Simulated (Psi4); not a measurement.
# C2H3F (SMILES C[C]F): UPBE0/def2-SVPD, part 2 of 2

Psi4 1.11. Earlier steps stand in the parts before.

## 3. The doublet cation at the same level

Input file input.inp:

```
memory 1600 mb

molecule {
  1 2
  C     -0.62279704     0.44427461    -0.39648344
  C      0.52761153    -1.69096473     0.90172061
  F      2.91518601    -1.76836791     1.71925393
  H     -2.59032319     0.00729434    -0.80228323
  H      0.33546418     0.84809019    -2.19412321
  H     -0.56514149     2.15967350     0.77193422
  units au
  symmetry c1
}

set {
  basis                def2-SVPD
  reference            uks
  puream               true
  e_convergence        1e-09
  d_convergence        1e-08
  scf_type             pk
  dft_radial_points    99
  dft_spherical_points 590
  maxiter              200
}

result, w = gradient("pbe0", return_wfn=True)
oeprop(w, "LOWDIN_CHARGES", "DIPOLE", "MAYER_INDICES", title="PBE0")
```

Launch:

```bash
psi4 -n 1 input.inp input.out
```

input.out:

```text
Psi4 1.11 release

gradient() will perform analytic gradient computation.

   => Loading Basis Set <=

    Name: DEF2-SVPD
    Role: ORBITAL
    Keyword: BASIS

         ---------------------------------------------------------
                                   SCF
                              UKS Reference
                        1 Threads,   1525 MiB Core
         ---------------------------------------------------------

  ==> Geometry <==

    Molecular point group: c1
    Full point group: C1

    Geometry (in Bohr), charge = 1, multiplicity = 2:

       Center              X                  Y                   Z               Mass
    ------------   -----------------  -----------------  -----------------  -----------------
         C           -1.739648151721     1.433321530714    -1.189237841478    12.000000000000
         C           -0.589239581721    -0.701917809286     0.108966208522    12.000000000000
         F            1.798334898279    -0.779320989286     0.926499528522    18.998403162730
         H           -3.707174301721     0.996341260714    -1.595037631478     1.007825032230
         H           -0.781386931721     1.837137110714    -2.986877611478     1.007825032230
         H           -1.681992601721     3.148720420714    -0.020820181478     1.007825032230

  Running in c1 symmetry.

  Rotational constants: A =      2.46863  B =      0.29796  C =      0.27999 [cm^-1]
  Rotational constants: A =  74007.59107  B =   8932.61719  C =   8393.82387 [MHz]
  Nuclear repulsion =   64.916227636736579

  Charge       = 1
  Multiplicity = 2
  Electrons    = 23
  Nalpha       = 12
  Nbeta        = 11

  ==> Algorithm <==

  SCF Algorithm Type is PK.
  DIIS enabled.
  MOM disabled.
  Fractional occupation disabled.
  Guess Type is SAD.
  Energy threshold   = 1.00e-09
  Density threshold  = 1.00e-08
  Integral threshold = 1.00e-12

  ==> Primary Basis <==

  Basis Set: DEF2-SVPD
    Blend: DEF2-SVPD
    Number of shells: 37
    Number of basis functions: 87
    Number of Cartesian functions: 93
    Spherical Harmonics?: true
    Max angular momentum: 2

  ==> DFT Potential <==

   => LibXC <=

    Version 7.1.2

   => Composite Functional: PBE0 <=

    PBE0 Hyb-GGA Exchange-Correlation Functional

    Deriv               =              1
    GGA                 =           TRUE
    Meta                =          FALSE

    Exchange Hybrid     =           TRUE
    MP2 Hybrid          =          FALSE

   => Exchange Functionals <=

    0.7500   Perdew, Burke & Ernzerhof

   => Exact (HF) Exchange <=

    0.2500               HF

   => Correlation Functionals <=

    1.0000   Perdew, Burke & Ernzerhof

   => LibXC Density Thresholds  <==

    XC_HYB_GGA_XC_PBEH:  1.00E-15

   => Molecular Quadrature <=

    Radial Scheme          =       TREUTLER
    Pruning Scheme         =           NONE
    Nuclear Scheme         =       TREUTLER

    Blocking Scheme        =         OCTREE
    BS radius alpha        =              1
    Pruning alpha          =              1
    Radial Points          =             99
    Spherical Points       =            590
    Total Points           =         337264
    Total Blocks           =           2477
    Max Points             =            256
    Max Functions          =             87
    Weights Tolerance      =       1.00E-15

  ==> Integral Setup <==

  Using in-core PK algorithm.
   Calculation information:
      Number of atoms:                   6
      Number of AO shells:              37
      Number of primitives:             61
      Number of atomic orbitals:        93
      Number of basis functions:        87

      Integral cutoff                 1.00e-12
      Number of threads:                 1

  Performing in-core PK
  Using 14657412 doubles for integral storage.
  We computed 245715 shell quartets total.
  Whereas there are 247456 unique shell quartets.

  ==> DiskJK: Disk-Based J/K Matrices <==

    J tasked:                  Yes
    K tasked:                  Yes
    wK tasked:                  No
    Memory [MiB]:              437
    Schwarz Cutoff:          1E-12

  Cached 50.0% of DFT collocation blocks in 0.383 [GiB].

  Minimum eigenvalue in the overlap matrix is 3.5964798956E-04.
  Reciprocal condition number of the overlap matrix is 4.3898839687E-05.
    Using symmetric orthogonalization.

  ==> Pre-Iterations <==

  SCF Guess: Superposition of Atomic Densities via on-the-fly atomic UHF (no occupation information).

   -------------------------
    Irrep   Nso     Nmo
   -------------------------
     A         87      87
   -------------------------
    Total      87      87
   -------------------------

  ==> Iterations <==

                        Total Energy        Delta E     RMS |[F,P]|

   @UKS iter SAD:  -176.95924221136951   -1.76959e+02   0.00000e+00
   @UKS iter   1:  -176.96243567944285   -3.19347e-03   5.74298e-03 DIIS/ADIIS
   @UKS iter   2:  -176.84587565272886    1.16560e-01   7.52369e-03 DIIS/ADIIS
   @UKS iter   3:  -177.08016839571536   -2.34293e-01   9.65181e-04 DIIS/ADIIS
   @UKS iter   4:  -177.08430680111374   -4.13841e-03   3.05371e-04 DIIS/ADIIS
   @UKS iter   5:  -177.08453644906305   -2.29648e-04   2.67044e-04 DIIS/ADIIS
   @UKS iter   6:  -177.08472408477473   -1.87636e-04   2.83229e-05 DIIS
   @UKS iter   7:  -177.08472958868910   -5.50391e-06   9.18949e-06 DIIS
   @UKS iter   8:  -177.08473053336976   -9.44681e-07   3.31840e-06 DIIS
   @UKS iter   9:  -177.08473067366307   -1.40293e-07   1.03981e-06 DIIS
   @UKS iter  10:  -177.08473068675735   -1.30943e-08   2.18602e-07 DIIS
   @UKS iter  11:  -177.08473068734352   -5.86169e-10   6.34638e-08 DIIS
   @UKS iter  12:  -177.08473068738860   -4.50768e-11   1.18000e-08 DIIS
   @UKS iter  13:  -177.08473068738988   -1.27898e-12   3.85894e-09 DIIS
  Energy and wave function converged.

  ==> Post-Iterations <==

   Electrons on quadrature grid:
      Nalpha   =   11.9999999251 ; deviation = -7.485e-08
      Nbeta    =   10.9999999187 ; deviation = -8.129e-08
      Ntotal   =   22.9999998439 ; deviation = -1.561e-07

   @Spin Contamination Metric:   3.361372484E-03
   @S^2 Expected:                7.500000000E-01
   @S^2 Observed:                7.533613725E-01
   @S   Expected:                5.000000000E-01
   @S   Observed:                5.000000000E-01

    Orbital Energies [Eh]
    ---------------------

    Alpha Occupied:

       1A    -25.158101     2A    -10.753745     3A    -10.540878
       4A     -1.588410     5A     -1.104811     6A     -0.950039
       7A     -0.830045     8A     -0.816105     9A     -0.811630
      10A     -0.715858    11A     -0.706971    12A     -0.613279

    Alpha Virtual:

      13A     -0.417767    14A     -0.179324    15A     -0.148911
      16A     -0.102848    17A     -0.093556    18A     -0.089765
      19A     -0.066719    20A     -0.051748    21A     -0.042228
      22A     -0.016025    23A      0.001231    24A      0.013923
      25A      0.048502    26A      0.049635    27A      0.070500
      28A      0.095039    29A      0.106658    30A      0.143885
      31A      0.155228    32A      0.155574    33A      0.167019
      34A      0.177726    35A      0.184897    36A      0.208823
      37A      0.245082    38A      0.263659    39A      0.273919
      40A      0.285885    41A      0.294300    42A      0.301920
      43A      0.337716    44A      0.451451    45A      0.464378
      46A      0.469470    47A      0.524611    48A      0.532653
      49A      0.569132    50A      0.600857    51A      0.605438
      52A      0.624208    53A      0.693883    54A      0.722516
      55A      0.731949    56A      0.746668    57A      0.763604
      58A      0.890746    59A      0.956005    60A      1.215781
      61A      1.252388    62A      1.290135    63A      1.305795
      64A      1.399436    65A      1.410440    66A      1.481646
      67A      1.596744    68A      1.611823    69A      1.635757
      70A      1.695405    71A      1.709279    72A      1.728654
      73A      1.959431    74A      1.962670    75A      1.977836
      76A      2.010759    77A      2.265650    78A      2.316698
      79A      2.355593    80A      2.604482    81A      2.753875
      82A      2.798139    83A      3.028392    84A      3.030260
      85A      3.119536    86A      3.186795    87A      3.606997

    Beta Occupied:

       1A    -25.153867     2A    -10.734529     3A    -10.538903
       4A     -1.578174     5A     -1.087414     6A     -0.932410
       7A     -0.811556     8A     -0.802214     9A     -0.781417
      10A     -0.714457    11A     -0.698534

    Beta Virtual:

      12A     -0.408730    13A     -0.386394    14A     -0.166887
      15A     -0.138980    16A     -0.094969    17A     -0.091463
      18A     -0.085262    19A     -0.059586    20A     -0.048126
      21A     -0.032750    22A     -0.013126    23A      0.008871
      24A      0.029010    25A      0.054698    26A      0.060840
      27A      0.083826    28A      0.101025    29A      0.116184
      30A      0.152455    31A      0.157796    32A      0.158487
      33A      0.167863    34A      0.180516    35A      0.187658
      36A      0.216891    37A      0.249929    38A      0.275553
      39A      0.280762    40A      0.298365    41A      0.299275
      42A      0.308387    43A      0.345203    44A      0.457256
      45A      0.468321    46A      0.488977    47A      0.535897
      48A      0.539071    49A      0.585423    50A      0.613554
      51A      0.617170    52A      0.633519    53A      0.700653
      54A      0.725647    55A      0.737486    56A      0.757092
      57A      0.772189    58A      0.899427    59A      0.961174
      60A      1.221987    61A      1.277543    62A      1.297624
      63A      1.326237    64A      1.409837    65A      1.434521
      66A      1.493054    67A      1.613529    68A      1.619384
      69A      1.646741    70A      1.718081    71A      1.725461
      72A      1.759267    73A      1.972264    74A      1.975565
      75A      1.991603    76A      2.017725    77A      2.282855
      78A      2.326182    79A      2.370811    80A      2.614950
      81A      2.757109    82A      2.801750    83A      3.035787
      84A      3.036647    85A      3.123799    86A      3.202490
      87A      3.617126

    Final Occupation by Irrep:
              A
    DOCC [    11 ]
    SOCC [     1 ]
    NA   [    12 ]
    NB   [    11 ]

  @UKS Final Energy:  -177.08473068738988

   => Energetics <=

    Nuclear Repulsion Energy =             64.9162276367365791
    One-Electron Energy =                -363.8143054661076121
    Two-Electron Energy =                 138.2917678747861601
    DFT Exchange-Correlation Energy =     -16.4784207328050343
    Empirical Dispersion Energy =           0.0000000000000000
    VV10 Nonlocal Energy =                  0.0000000000000000
    Total Energy =                       -177.0847306873898788

  UHF NO Occupations:
  HONO-2 :   10  A 1.9993784
  HONO-1 :   11  A 1.9991988
  HONO-0 :   12  A 1.0000000
  LUNO+0 :   13  A 0.0008012
  LUNO+1 :   14  A 0.0006216
  LUNO+2 :   15  A 0.0001348
  LUNO+3 :   16  A 0.0000650

Computation Completed

Properties will be evaluated at   0.000000,   0.000000,   0.000000 [a0]

Properties computed using the SCF density matrix

 Multipole Moments:

 ------------------------------------------------------------------------------------
     Multipole            Electronic (a.u.)      Nuclear  (a.u.)        Total (a.u.)
 ------------------------------------------------------------------------------------

 L = 1.  Multiply by 2.5417464519 to convert [e a0] to [Debye]
 Dipole X            :          2.9151148           -3.9588662           -1.0437514
 Dipole Y            :         -2.7689316            3.3567322            0.5878007
 Dipole Z            :          2.1467808           -2.7458695           -0.5990887
 Magnitude           :                                                    1.3393408

 ------------------------------------------------------------------------------------

	total time  =         28 seconds =       0.47 minutes

         ------------------------------------------------------------
                                   SCF GRAD
         ------------------------------------------------------------

  ==> Geometry <==

    Molecular point group: c1
    Full point group: C1

    Geometry (in Bohr), charge = 1, multiplicity = 2:

       Center              X                  Y                   Z               Mass
    ------------   -----------------  -----------------  -----------------  -----------------
         C           -1.739648151721     1.433321530714    -1.189237841478    12.000000000000
         C           -0.589239581721    -0.701917809286     0.108966208522    12.000000000000
         F            1.798334898279    -0.779320989286     0.926499528522    18.998403162730
         H           -3.707174301721     0.996341260714    -1.595037631478     1.007825032230
         H           -0.781386931721     1.837137110714    -2.986877611478     1.007825032230
         H           -1.681992601721     3.148720420714    -0.020820181478     1.007825032230

  Nuclear repulsion =   64.916227636736579

  ==> Basis Set <==

  Basis Set: DEF2-SVPD
    Blend: DEF2-SVPD
    Number of shells: 37
    Number of basis functions: 87
    Number of Cartesian functions: 93
    Spherical Harmonics?: true
    Max angular momentum: 2

  ==> DirectJKGrad: Integral-Direct SCF Gradients <==

    Gradient:                    1
    J tasked:                  Yes
    K tasked:                  Yes
    wK tasked:                  No
    Integrals threads:           1
    Schwarz Cutoff:          1E-12

  ==> DFT Potential <==

   => LibXC <=

    Version 7.1.2

   => Composite Functional: PBE0 <=

    PBE0 Hyb-GGA Exchange-Correlation Functional

    Deriv               =              1
    GGA                 =           TRUE
    Meta                =          FALSE

    Exchange Hybrid     =           TRUE
    MP2 Hybrid          =          FALSE

   => Exchange Functionals <=

    0.7500   Perdew, Burke & Ernzerhof

   => Exact (HF) Exchange <=

    0.2500               HF

   => Correlation Functionals <=

    1.0000   Perdew, Burke & Ernzerhof

   => LibXC Density Thresholds  <==

    XC_HYB_GGA_XC_PBEH:  1.00E-15

   => Molecular Quadrature <=

    Radial Scheme          =       TREUTLER
    Pruning Scheme         =           NONE
    Nuclear Scheme         =       TREUTLER

    Blocking Scheme        =         OCTREE
    BS radius alpha        =              1
    Pruning alpha          =              1
    Radial Points          =             99
    Spherical Points       =            590
    Total Points           =         337264
    Total Blocks           =           2477
    Max Points             =            256
    Max Functions          =             87
    Weights Tolerance      =       1.00E-15

  -Total Gradient:
     Atom            X                  Y                   Z
    ------   -----------------  -----------------  -----------------
       1        0.006282204041     0.026494315460    -0.010591924328
       2       -0.093966757772    -0.024350500188    -0.019939862600
       3        0.096847099655    -0.000180939766     0.031862920873
       4        0.009128339970     0.003062909102     0.001745136908
       5       -0.011179790082     0.000635237993     0.005345727655
       6       -0.007124593382    -0.005659814943    -0.008426921081

	total time  =          7 seconds =       0.12 minutes

Properties will be evaluated at   0.000000,   0.000000,   0.000000 [a0]

Properties computed using the PBE0 density matrix

 Multipole Moments:

 ------------------------------------------------------------------------------------
     Multipole            Electronic (a.u.)      Nuclear  (a.u.)        Total (a.u.)
 ------------------------------------------------------------------------------------

 L = 1.  Multiply by 2.5417464519 to convert [e a0] to [Debye]
 Dipole X            :          2.9151148           -3.9588662           -1.0437514
 Dipole Y            :         -2.7689316            3.3567322            0.5878007
 Dipole Z            :          2.1467808           -2.7458695           -0.5990887
 Magnitude           :                                                    1.3393408

 ------------------------------------------------------------------------------------
  Lowdin Charges: (a.u.)
   Center  Symbol    Alpha    Beta     Spin     Total
       1     C     2.94708  2.84336  0.10372  0.20956
       2     C     3.07257  2.35662  0.71595  0.57080
       3     F     4.57563  4.42075  0.15488  0.00362
       4     H     0.48205  0.47107  0.01098  0.04688
       5     H     0.46068  0.45417  0.00651  0.08515
       6     H     0.46199  0.45403  0.00796  0.08398

  Total alpha = 12.00000, Total beta = 11.00000, Total charge =  1.00000

  Mayer Bond Indices:

  Total Bond Index:
  Irrep: 1 Size: 6 x 6

                 1                   2                   3                   4                   5

    1     0.00000000000000     1.44356481559979     0.05529413245867     0.83555341329756     0.78675175154862
    2     1.44356481559979     0.00000000000000     1.09030012783333     0.12382314963668     0.09479310578779
    3     0.05529413245867     1.09030012783333     0.00000000000000     0.01437397492972     0.01195720979841
    4     0.83555341329756     0.12382314963668     0.01437397492972     0.00000000000000     0.10020413195288
    5     0.78675175154862     0.09479310578779     0.01195720979841     0.10020413195288     0.00000000000000
    6     0.79080743048345     0.09429454700366     0.01146568432157     0.09878572408043     0.10076209201488

                 6

    1     0.79080743048345
    2     0.09429454700366
    3     0.01146568432157
    4     0.09878572408043
    5     0.10076209201488
    6     0.00000000000000

  Alpha Contribution:
  Irrep: 1 Size: 6 x 6

                 1                   2                   3                   4                   5

    1     0.00000000000000     0.71672176736123     0.02370340870803     0.43341329502459     0.39176043308517
    2     0.71672176736123     0.00000000000000     0.51191689116327     0.05345732666976     0.04725123189789
    3     0.02370340870803     0.51191689116327     0.00000000000000     0.00661770568995     0.00794308565041
    4     0.43341329502459     0.05345732666976     0.00661770568995     0.00000000000000     0.04688455862216
    5     0.39176043308517     0.04725123189789     0.00794308565041     0.04688455862216     0.00000000000000
    6     0.39499376264417     0.04661096472124     0.00778669932972     0.04599220761701     0.05380048365658

                 6

    1     0.39499376264417
    2     0.04661096472124
    3     0.00778669932972
    4     0.04599220761701
    5     0.05380048365658
    6     0.00000000000000

  Beta Contribution:
  Irrep: 1 Size: 6 x 6

                 1                   2                   3                   4                   5

    1     0.00000000000000     0.72684304823856     0.03159072375064     0.40214011827296     0.39499131846345
    2     0.72684304823856     0.00000000000000     0.57838323667006     0.07036582296691     0.04754187388990
    3     0.03159072375064     0.57838323667006     0.00000000000000     0.00775626923977     0.00401412414800
    4     0.40214011827296     0.07036582296691     0.00775626923977     0.00000000000000     0.05331957333073
    5     0.39499131846345     0.04754187388990     0.00401412414800     0.05331957333073     0.00000000000000
    6     0.39581366783927     0.04768358228242     0.00367898499185     0.05279351646342     0.04696160835830

                 6

    1     0.39581366783927
    2     0.04768358228242
    3     0.00367898499185
    4     0.05279351646342
    5     0.04696160835830
    6     0.00000000000000

  Atomic Valences:

 #  #
 Irrep: 1
      1:    3.911971543388081
      2:    2.846775745861247
      3:    1.183391129341688
      4:    1.172740393897268
      5:    1.094468291102586
      6:    1.096115477903983

    Psi4 run time: 0:00:34.65
```

It took 36 s on 1 thread of Intel Xeon Platinum 8375C at 2.90GHz (Ice Lake), shared host; peak memory 0.73 GiB.

## 4. Results

The summary covers parts 1 to 2.

At UPBE0/def2-SVPD:

| quantity | value |
| --- | --- |
| triplet C2H3F: total energy | -177.40209 Eh |
| triplet C2H3F: dipole moment | 1.76 D |
| triplet C2H3F: HOMO energy (highest over α and β) | -5.82 eV |
| triplet C2H3F: LUMO energy (lowest over α and β) | -2.05 eV |
| triplet C2H3F: ⟨S²⟩ | 2.005 |
| triplet C2H3F: largest force on an atom | 1.006 eV/Å |
| doublet cation: total energy | -177.08473 Eh |
| doublet cation: HOMO energy (highest over α and β) | -16.69 eV |
| doublet cation: LUMO energy (lowest over α and β) | -11.37 eV |
| doublet cation: ⟨S²⟩ | 0.753 |
| doublet cation: largest force on an atom | 5.243 eV/Å |
| vertical ionisation energy (to the doublet cation) | 8.636 eV |

**Reading.** Removing an electron at fixed nuclei costs 8.64 eV (199 kcal/mol). The largest force (triplet C2H3F) is 1.01 eV/Å: the shape isn't a stationary point for this species at this level.
